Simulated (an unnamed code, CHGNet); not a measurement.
Elastic constant C44 (GPa) of 22 elemental solids other than molecular ones, computed with the machine-learned potential CHGNet-r²SCAN (trained on r²SCAN data) and with r²SCAN (unnamed code, plane waves, PAW). The set holds measured phases with no doubt noted on the run or the magnetic state but for the caveats below. 4 more of the class have both values but aren't in it, for one of these reasons: built or high-temperature cells, doubts on the run or the magnetic state, unlike cells, values of zero, layered or molecular crystals. Solids without a value at one level (not run, failed, or a magnetic order lost), or held back for tests, aren't counted.

All rows, in order of the shift (worked out from unrounded values):

| solid | CHGNet-r²SCAN | r²SCAN | shift (%) |
|---|---|---|---|
| fcc Sr | 8.51 | 8.93 | +4.9 |
| bcc K | 2.49 | 2.68 | +7.5 |
| fcc Cu | 59.3 | 93.7 | +58 |
| bcc Na | 4.05 | 6.49 | +60 |
| hcp Sc | 12.7 | 23.6 | +86 |
| fcc Ag | 23.7 | 45.7 | +93 |
| fcc Ca | 8.93 | 17.4 | +94 |
| hcp Tl | 3.68 | 7.18 | +95 |
| bcc Li | 5.58 | 11.3 | +103 |
| diamond | 282 | 587 | +108 |
| fcc Al | 18.2 | 40.4 | +122 |
| hcp Mg | 7.48 | 22.2 | +197 |
| diamond-structure Si | 23.0 | 81.4 | +253 |
| hcp Zr | 8.09 | 34.4 | +326 |
| hcp Be | 40.5 | 178 | +339 |
| hcp Ti | 11.7 | 51.7 | +342 |
| hcp Os | 50.2 | 276 | +450 |
| fcc Ir | 48.4 | 277 | +473 |
| hcp Y | 2.84 | 23.3 | +719 |
| diamond-structure Ge | 6.89 | 67.3 | +878 |
| fcc Pb | 1.67 | 17.1 | +922 |
| hcp Cd | 0.92 | 16.6 | +1696 |

The shift from CHGNet-r²SCAN to r²SCAN has a median of +159 %, and eight in ten lie between +58 % and +862 %; r²SCAN is the larger in 22 of 22. Each level is at its own cell, so the shift holds the change of volume too.

The unnamed code's runs of these crystals have no spin polarisation. A magnetic state wasn't tried for hcp Sc, hcp Ti, hcp Y with meta-GGA or hybrid levels, which favour moments.

Spin–orbit coupling is left out, also for the solids with elements from indium on (hcp Os, hcp Tl, fcc Ir, fcc Pb); its size isn't shown.

Each level is taken at its own relaxed cell. The unnamed code's density-functional and Hartree–Fock values are scalar-relativistic unless marked +SOC, with PAW data made under PBE.
